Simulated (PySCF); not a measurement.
**MgNH3 (SMILES [NH2][MgH]): levels of theory compared**

Wanted: a comparison of 6 runs (HF/3-21G, HF/def2-SVP, B3LYP/6-31G*, B3LYP/cc-pVDZ, PBE0/6-311+G**, wB97X/def2-TZVP) of MgNH3. The job is set up through a Python script.

Program for the calculation: PySCF 2.14.0.

### 1 The system as given

MgNH3 has 5 atoms, charge 0, and is taken as a singlet. As SMILES, `[NH2][MgH]`. The coordinates come from a PBE0-D4/def2-TZVP relaxation.

Bond lengths: N1–Mg2 1.888 Å, N1–H3 1.009 Å, N1–H4 1.009 Å, Mg2–H5 1.698 Å. Angles: N1–Mg2–H5 180.0°, Mg2–N1–H3 126.6°, Mg2–N1–H4 126.6°, H3–N1–H4 106.9°.

### 2 Energy and gradient at HF/3-21G (run 1)

The input, job.py:

```python
from pyscf import gto, scf

system = gto.M(
    atom='''
N   -0.186700  -0.836100   0.120700
Mg   0.247800   0.979200  -0.164300
H   -0.873300  -1.376600  -0.384500
H    0.223400  -1.451800   0.807300
H    0.638700   2.611700  -0.420500
''',
    max_memory=1860,
    basis='3-21g',
    charge=0,
    verbose=4,
    spin=0,
)

mf = scf.RHF(system)
mf.conv_tol = 1e-10
mf.kernel()
if not mf.converged:
    mf = mf.newton().run(mf.mo_coeff, mf.mo_occ)

etot = mf.e_tot
print('E = %.10f Eh' % etot)
grad = mf.nuc_grad_method().kernel()
dip = mf.dip_moment()
pop, q = mf.mulliken_pop()
```

On the command line:

```
OMP_NUM_THREADS=1 python job.py
```

The log of the run:

```text
PySCF version 2.14.0

[INPUT] num. atoms = 5
[INPUT] num. electrons = 22
[INPUT] charge = 0
[INPUT] spin (= nelec alpha-beta = 2S) = 0
[INPUT] symmetry False subgroup None
[INPUT] Mole.unit = angstrom
[INPUT] Symbol           X                Y                Z      unit          X                Y                Z       unit  Magmom
[INPUT]  1 N     -0.186700000000  -0.836100000000   0.120700000000 AA   -0.352811867456  -1.580000012749   0.228089943235 Bohr   0.0
[INPUT]  2 Mg     0.247800000000   0.979200000000  -0.164300000000 AA    0.468274133667   1.850419821174  -0.310482002266 Bohr   0.0
[INPUT]  3 H     -0.873300000000  -1.376600000000  -0.384500000000 AA   -1.650297824583  -2.601396983076  -0.726599694895 Bohr   0.0
[INPUT]  4 H      0.223400000000  -1.451800000000   0.807300000000 AA    0.422164816228  -2.743504387644   1.525575900361 Bohr   0.0
[INPUT]  5 H      0.638700000000   2.611700000000  -0.420500000000 AA    1.206968075760   4.935397719527  -0.794629835380 Bohr   0.0

[... 44 lines left out ...]
converged SCF energy = -254.347266420416
[... 8 lines left out ...]
2 H    -0.0004724203    -0.0016645827     0.0001783925
3 H    -0.0003388496    -0.0016422554     0.0003106334
4 H    -0.0012352063    -0.0051623054     0.0008106756
----------------------------------------------
Dipole moment(X, Y, Z, Debye): -0.29666, -1.23961,  0.19418
 ** Mulliken pop  **
pop of  0 N 1s            1.98655
pop of  0 N 2s            0.35389
pop of  0 N 3s            1.33463
pop of  0 N 2px           0.60610
pop of  0 N 2py           0.58700
pop of  0 N 2pz           0.59374
pop of  0 N 3px           0.89715
pop of  0 N 3py           0.85497
pop of  0 N 3pz           0.86502
pop of  1 Mg 1s           1.99920
pop of  1 Mg 2s           1.98670
pop of  1 Mg 3s           0.34984
pop of  1 Mg 4s           0.24455
pop of  1 Mg 2px          1.95835
pop of  1 Mg 2py          1.96962
pop of  1 Mg 2pz          1.95780
pop of  1 Mg 3px          0.09805
pop of  1 Mg 3py          0.37745
pop of  1 Mg 3pz          0.08505
pop of  1 Mg 4px          0.05407
pop of  1 Mg 4py          0.11803
pop of  1 Mg 4pz          0.04605
pop of  2 H 1s            0.45004
pop of  2 H 2s            0.27108
pop of  3 H 1s            0.45007
pop of  3 H 2s            0.27104
pop of  4 H 1s            0.36854
pop of  4 H 2s            0.86543
 ** Mulliken atomic charges  **
charge of    0N =     -1.07904
charge of    1Mg =      0.75525
charge of    2H =      0.27888
charge of    3H =      0.27889
charge of    4H =     -0.23397
```

It took 1.9 s on 1 thread of Intel Xeon at 2.50GHz (Skylake/Cascade Lake), shared host; peak memory 0.12 GiB.

### 3 Energy and forces at HF/def2-SVP (run 2)

The input, input.xyz:

```xyz
5
H3MgN
N     -0.186700    -0.836100     0.120700
Mg     0.247800     0.979200    -0.164300
H     -0.873300    -1.376600    -0.384500
H      0.223400    -1.451800     0.807300
H      0.638700     2.611700    -0.420500
```

The input, run.py:

```python
from pyscf import gto, scf

molecule = gto.M(
    atom='input.xyz',
    charge=0,
    verbose=4,
    max_memory=1860,
    basis='def2-svp',
)

calc0 = scf.RHF(molecule)
calc0.conv_tol = 1e-10
calc0.kernel()
if not calc0.converged:
    calc0 = calc0.newton().run(calc0.mo_coeff, calc0.mo_occ)

e_tot = calc0.e_tot
print('E = %.10f Eh' % e_tot)
grad = calc0.nuc_grad_method().kernel()
dip = calc0.dip_moment()
pop, q = calc0.mulliken_pop()
```

On the command line:

```
OMP_NUM_THREADS=1 python run.py
```

The log of the run:

```text
PySCF version 2.14.0

[INPUT] num. atoms = 5
[INPUT] num. electrons = 22
[INPUT] charge = 0
[INPUT] spin (= nelec alpha-beta = 2S) = 0
[INPUT] symmetry False subgroup None
[INPUT] Mole.unit = angstrom
[INPUT] Symbol           X                Y                Z      unit          X                Y                Z       unit  Magmom
[INPUT]  1 N     -0.186700000000  -0.836100000000   0.120700000000 AA   -0.352811867456  -1.580000012749   0.228089943235 Bohr   0.0
[INPUT]  2 Mg     0.247800000000   0.979200000000  -0.164300000000 AA    0.468274133667   1.850419821174  -0.310482002266 Bohr   0.0
[INPUT]  3 H     -0.873300000000  -1.376600000000  -0.384500000000 AA   -1.650297824583  -2.601396983076  -0.726599694895 Bohr   0.0
[INPUT]  4 H      0.223400000000  -1.451800000000   0.807300000000 AA    0.422164816228  -2.743504387644   1.525575900361 Bohr   0.0
[INPUT]  5 H      0.638700000000   2.611700000000  -0.420500000000 AA    1.206968075760   4.935397719527  -0.794629835380 Bohr   0.0

[... 46 lines left out ...]
converged SCF energy = -255.684163674908
[... 12 lines left out ...]
Dipole moment(X, Y, Z, Debye): -0.21962, -0.91713,  0.14358
[... 14 lines left out ...]
pop of  0 N 3dx2-y2       0.00044
pop of  1 Mg 1s           1.99948
pop of  1 Mg 2s           1.99274
pop of  1 Mg 3s           0.50212
pop of  1 Mg 4s           0.06729
pop of  1 Mg 2px          1.99532
pop of  1 Mg 2py          2.00182
pop of  1 Mg 2pz          1.99504
pop of  1 Mg 3px          0.03833
pop of  1 Mg 3py          0.24882
pop of  1 Mg 3pz          0.02910
pop of  1 Mg 4px          0.05953
pop of  1 Mg 4py          0.15762
pop of  1 Mg 4pz          0.05063
pop of  1 Mg 3dxy         0.04593
pop of  1 Mg 3dyz         0.04253
pop of  1 Mg 3dz^2        0.01362
pop of  1 Mg 3dxz         0.00574
pop of  1 Mg 3dx2-y2      0.04247
pop of  2 H 1s            0.71105
pop of  2 H 2s            0.11394
pop of  2 H 2px           0.01959
pop of  2 H 2py           0.01231
pop of  2 H 2pz           0.01600
pop of  3 H 1s            0.71108
pop of  3 H 2s            0.11392
pop of  3 H 2px           0.01466
pop of  3 H 2py           0.01372
pop of  3 H 2pz           0.01952
pop of  4 H 1s            0.67871
pop of  4 H 2s            0.52423
pop of  4 H 2px           0.00024
pop of  4 H 2py           0.00394
pop of  4 H 2pz           0.00011
 ** Mulliken atomic charges  **
charge of    0N =     -0.75887
charge of    1Mg =      0.71188
charge of    2H =      0.12712
charge of    3H =      0.12711
charge of    4H =     -0.20723
```

It took 3.3 s on 1 thread of Intel Xeon at 2.50GHz (Skylake/Cascade Lake), shared host; peak memory 0.12 GiB.

Runs 3 to 5 aren't shown in full; the table further down has their settings and results.

### 4 Energy and forces at wB97X/def2-TZVP (run 6)

The input, run.py:

```python
# [NH2][MgH]
import pyscf.grad
from pyscf import gto, dft

mol = gto.Mole()
mol.atom = '''
N     -0.352812    -1.580000     0.228090
Mg     0.468274     1.850420    -0.310482
H     -1.650298    -2.601397    -0.726600
H      0.422165    -2.743504     1.525576
H      1.206968     4.935398    -0.794630
'''
mol.verbose = 4
mol.unit = 'bohr'
mol.charge = 0
mol.spin = 0
mol.basis = 'def2-tzvp'
mol.max_memory = 1860
mol.build()

calc0 = dft.RKS(mol)
calc0.xc = 'wb97x'
calc0.conv_tol = 1e-10
calc0.grids.level = 5
calc0.kernel()
if not calc0.converged:
    calc0 = calc0.newton().run(calc0.mo_coeff, calc0.mo_occ)

energy = calc0.e_tot
print('E = %.10f Eh' % energy)
grad = calc0.Gradients().kernel()
calc0.analyze()
```

On the command line:

```
OMP_NUM_THREADS=1 python run.py
```

The log of the run:

```text
PySCF version 2.14.0

[INPUT] num. atoms = 5
[INPUT] num. electrons = 22
[INPUT] charge = 0
[INPUT] spin (= nelec alpha-beta = 2S) = 0
[INPUT] symmetry False subgroup None
[INPUT] Mole.unit = bohr
[INPUT] Symbol           X                Y                Z      unit          X                Y                Z       unit  Magmom
[INPUT]  1 N     -0.186700070139  -0.836099993254   0.120700030039 AA   -0.352812000000  -1.580000000000   0.228090000000 Bohr   0.0
[INPUT]  2 Mg     0.247799929266   0.979200094631  -0.164299998801 AA    0.468274000000   1.850420000000  -0.310482000000 Bohr   0.0
[INPUT]  3 H     -0.873300092827  -1.376600008956  -0.384500161454 AA   -1.650298000000  -2.601397000000  -0.726600000000 Bohr   0.0
[INPUT]  4 H      0.223400097248  -1.451799794868   0.807300052726 AA    0.422165000000  -2.743504000000   1.525576000000 Bohr   0.0
[INPUT]  5 H      0.638699959910   2.611700148420  -0.420500087113 AA    1.206968000000   4.935398000000  -0.794630000000 Bohr   0.0

[... 84 lines left out ...]
MO #1   energy= -46.8274010698599  occ= 2
[... 7 lines left out ...]
MO #9   energy= -0.452143778104009 occ= 2
[... 7 lines left out ...]
MO #17  energy= 0.179994377203031  occ= 0
[... 7 lines left out ...]
MO #25  energy= 0.373680743303173  occ= 0
[... 7 lines left out ...]
MO #33  energy= 0.7032000121729    occ= 0
[... 7 lines left out ...]
MO #41  energy= 1.3705651052749    occ= 0
[... 7 lines left out ...]
MO #49  energy= 1.94528583919925   occ= 0
[... 7 lines left out ...]
MO #57  energy= 2.61316824584986   occ= 0
[... 7 lines left out ...]
MO #65  energy= 4.39187609621261   occ= 0
[... 7 lines left out ...]
MO #73  energy= 5.12350724960249   occ= 0
[... 7 lines left out ...]
MO #81  energy= 31.6558017094854   occ= 0
[... 50 lines left out ...]
pop of  1 Mg 3dxy         0.00037
pop of  1 Mg 3dyz         0.00028
pop of  1 Mg 3dz^2        0.00023
pop of  1 Mg 3dxz         0.00004
pop of  1 Mg 3dx2-y2      0.00065
pop of  1 Mg 4dxy         0.00595
pop of  1 Mg 4dyz         0.00524
pop of  1 Mg 4dz^2        0.00157
pop of  1 Mg 4dxz         0.00093
pop of  1 Mg 4dx2-y2      0.00553
pop of  1 Mg 5dxy         0.00036
pop of  1 Mg 5dyz         0.00034
pop of  1 Mg 5dz^2        0.00011
pop of  1 Mg 5dxz         0.00005
pop of  1 Mg 5dx2-y2      0.00033
pop of  2 H 1s            0.77867
pop of  2 H 2s            0.00541
pop of  2 H 3s            0.00336
pop of  2 H 2px           0.00112
pop of  2 H 2py           0.00068
pop of  2 H 2pz           0.00094
pop of  3 H 1s            0.77866
pop of  3 H 2s            0.00541
pop of  3 H 3s            0.00336
pop of  3 H 2px           0.00099
pop of  3 H 2py           0.00072
pop of  3 H 2pz           0.00104
pop of  4 H 1s            1.47425
pop of  4 H 2s            0.01358
pop of  4 H 3s            0.00455
pop of  4 H 2px           0.00025
pop of  4 H 2py           0.00426
pop of  4 H 2pz           0.00011
 ** Mulliken atomic charges  **
charge of    0N =     -1.15097
charge of    1Mg =      1.22832
charge of    2H =      0.20983
charge of    3H =      0.20983
charge of    4H =     -0.49700
Dipole moment(X, Y, Z, Debye): -0.20041, -0.83684,  0.13101
```

Run time: 43 s. Hardware: 1 thread of Intel Xeon at 2.50GHz (Skylake/Cascade Lake), shared host; peak memory 0.79 GiB.

### 5 Overview of the runs

```
run                               level  integration grid  energy (Eh)  dipole moment (D)  HOMO energy (eV)  LUMO energy (eV)  wall time
  1                            HF/3-21G                 –  -254.347266               1.29             -9.11              1.85      1.9 s
  2                         HF/def2-SVP                 –  -255.684164               0.95             -9.56              1.67      3.3 s
  3  B3LYP/6-31G* (spherical functions)                 5  -256.630082               1.20             -5.70             -0.53       13 s
  4                       B3LYP/cc-pVDZ                 5  -256.650200               1.13             -5.76             -0.61       15 s
  5                      PBE0/6-311+G**                 5  -256.474862               0.63             -6.31             -0.66       22 s
  6                     wB97X/def2-TZVP                 5  -256.635088               0.87             -8.78              1.22       43 s
```

### 6 Summary of results

```
                       quantity          value
            run 6: total energy  -256.63509 Eh
           run 6: dipole moment         0.87 D
             run 6: HOMO energy       -8.78 eV
             run 6: LUMO energy        1.22 eV
           run 6: HOMO–LUMO gap        9.99 eV
run 6: largest force on an atom     0.081 eV/Å
```

What this shows: The dipole moment (its size) runs from 0.63 D (PBE0/6-311+G**) to 1.29 D (HF/3-21G). The two ends differ in method and basis. The HOMO–LUMO gap runs from 5.14 eV (B3LYP/cc-pVDZ) to 11.22 eV (HF/def2-SVP). Totals of different functionals can't be ranked against each other. All runs together took 98 s, the longest 43 s.
